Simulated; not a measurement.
A nudged elastic band was laid between two geometries of CH$_{4}$BF (7 atoms, charge 0, multiplicity 1).

The calculation used an electronic-structure code, RKS B3LYP-D4/def2-SVP.

```
movable images  : 9
climbing image  : yes
spring          : 5.0 eV/Å²
optimiser       : quadratic models (default)
start path      : through a guess of the saddle point
force threshold : 0.03 eV/Å
iteration limit : 60
end points      : relaxed
```

First end point:

```xyz
7
Properties=species:S:1:pos:R:3
B 0.262 -0.019 0.370
H -0.076 -0.289 1.502
C 1.752 0.025 -0.091
H 2.193 -0.982 0.029
H 1.890 0.350 -1.133
H 2.339 0.680 0.578
F -0.722 0.235 -0.486
```

Last end point:

```xyz
7
Properties=species:S:1:pos:R:3
B -1.547 -0.255 0.147
H 1.404 0.302 1.200
C 2.037 0.104 0.323
H 1.877 -0.928 -0.019
H 1.776 0.802 -0.485
H 3.093 0.239 0.597
F -1.003 -0.262 -0.994
```

(1) What changes between the two ends?

(2) Give the energies along the band, and the barrier.

(3) What is the geometry of the highest image?

Answers

(1) Bonds broken: B1–H2, B1–C3. Bonds formed: H2–C3. CH4BF becomes BF + CH4.

(2) The forces met the threshold. The highest image is number 5 of 0 to 10, 430.9 kJ/mol above the first end and 199.6 kJ/mol above the last; the last end lies 231.3 kJ/mol above the first. Neighbouring images differ by up to 2.1 eV, so the band resolves the path poorly. A vibrational analysis at the climbing image gives one clearly imaginary mode, 1474i cm⁻¹: a first-order saddle point. The orbitals stay closed-shell, which can raise the energy where a bond breaks towards radicals; this wasn't checked here.

| image | path coordinate (Å) | energy (kJ/mol) | B1–H2 (Å) | B1–C3 (Å) | H2–C3 (Å) |
| --- | --- | --- | --- | --- | --- |
| 0 | 0.00 | 0.0 | 1.21 | 1.56 | 2.45 |
| 1 | 0.44 | 0.4 | 1.21 | 1.56 | 2.45 |
| 2 | 0.87 | 1.3 | 1.21 | 1.56 | 2.46 |
| 3 | 1.31 | 41.9 | 1.18 | 1.55 | 2.18 |
| 4 | 1.74 | 246.6 | 1.15 | 1.70 | 1.82 |
| 5 | 2.18 | 430.9 | 1.23 | 2.06 | 1.55 |
| 6 | 2.58 | 333.1 | 1.51 | 2.32 | 1.22 |
| 7 | 2.99 | 259.2 | 1.92 | 2.70 | 1.11 |
| 8 | 3.39 | 237.7 | 2.35 | 3.08 | 1.10 |
| 9 | 3.79 | 231.9 | 2.80 | 3.43 | 1.10 |
| 10 | 4.20 | 231.3 | 3.18 | 3.61 | 1.10 |

(3) 
```xyz
7
Properties=species:S:1:pos:R:3
B -0.269 0.049 0.433
H 0.680 0.326 1.159
C 1.759 0.021 0.089
H 1.839 -1.037 -0.204
H 1.762 0.695 -0.781
H 2.543 0.295 0.809
F -0.675 -0.350 -0.735
```

Run time: 92 s on 1 thread of AMD EPYC 9R45 96-Core Processor (Zen 5), on a shared host, peak memory 0.13 GiB.
